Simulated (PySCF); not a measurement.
Species: C4H8F2.
Numbering: `[CH3:1][C@@H:2]([F:3])[C@@H:4]([CH3:5])[F:6]` (hydrogens: H7, H8, H9 on C1; H10 on C2; H11 on C4; H12, H13, H14 on C5)

Cartesian coordinates in Å at the PBE0-D3(BJ)/def2-SVP level; atoms count from 1:
```xyz
14
C4H8F2 angstrom
C      1.5224    0.4646    0.3378
C      0.5899    0.1174   -0.7982
F      1.2784   -0.6515   -1.7142
C     -0.6446   -0.6595   -0.3815
C     -1.4743    0.0114    0.6879
F     -1.4266   -0.8338   -1.5036
H      1.7931   -0.4356    0.9112
H      2.4456    0.8976   -0.0719
H      1.0728    1.1984    1.0211
H      0.2523    1.0304   -1.3228
H     -0.3164   -1.6621   -0.0502
H     -2.4074   -0.5519    0.8282
H     -0.9446    0.0428    1.6502
H     -1.7371    1.0397    0.3946
```

Method: core-valence-separated Tamm–Dancoff BHandHLYP/aug-pcX-1 (pcseg-1 on H) in PySCF, non-relativistic, gas phase, PBE0-D3(BJ)/def2-SVP geometry.

Computed fluorine K-edge spectrum, Gaussian lines of 0.6 eV full width, highest printed point 100; it ends one width below the last computed root. No empirical shift is added; at this level the pattern usually sits a few eV under experiment.

photon energy (eV), absorption and a bar:
```
    684.7          1 
    684.8          2 
    684.9          6 #
    685.0         13 ####
    685.1         27 ########
    685.2         47 ##############
    685.3         71 #####################
    685.4         91 ###########################
    685.5        100 ##############################
    685.6         95 ############################
    685.7         77 #######################
    685.8         54 ################
    685.9         32 ##########
    686.0         18 #####
    686.1         10 ###
    686.2          9 ##
    686.3         10 ###
    686.4         13 ####
    686.5         15 ####
    686.6         16 #####
    686.7         15 ####
    686.8         15 ####
    686.9         15 ####
    687.0         17 #####
    687.1         18 #####
    687.2         18 #####
    687.3         17 #####
    687.4         14 ####
```

Q: Assign the maxima to core holes.

A: 3 maxima:
- 685.5 eV: F3/F6 (alkyl fluorine), 685.51 eV, f = 0.066, sum of 2, 100 % of the height at the exact maximum
- 686.6 eV: F3/F6 (alkyl fluorine), 686.54 eV, f = 0.009, sum of 2, 87 % of the height at the exact maximum
- 687.2 eV: F3/F6 (alkyl fluorine), 687.19 eV, f = 0.009, sum of 2, 73 % of the height at the exact maximum; F3/F6 (alkyl fluorine), 686.98 eV, f = 0.002, sum of 2, 13 % of the height at the exact maximum

Roots within 0.03 eV on the same or equivalent atoms count as one line; shares under 12 % aren't listed.

Vibrational structure and lifetime widths aren't in the curve. The ionisation threshold wasn't computed; near and above it a finite basis only mimics Rydberg series and continuum.

On one thread, x86-64 server, shared host, this took 18 s of wall time.

One conformer stands for the species.
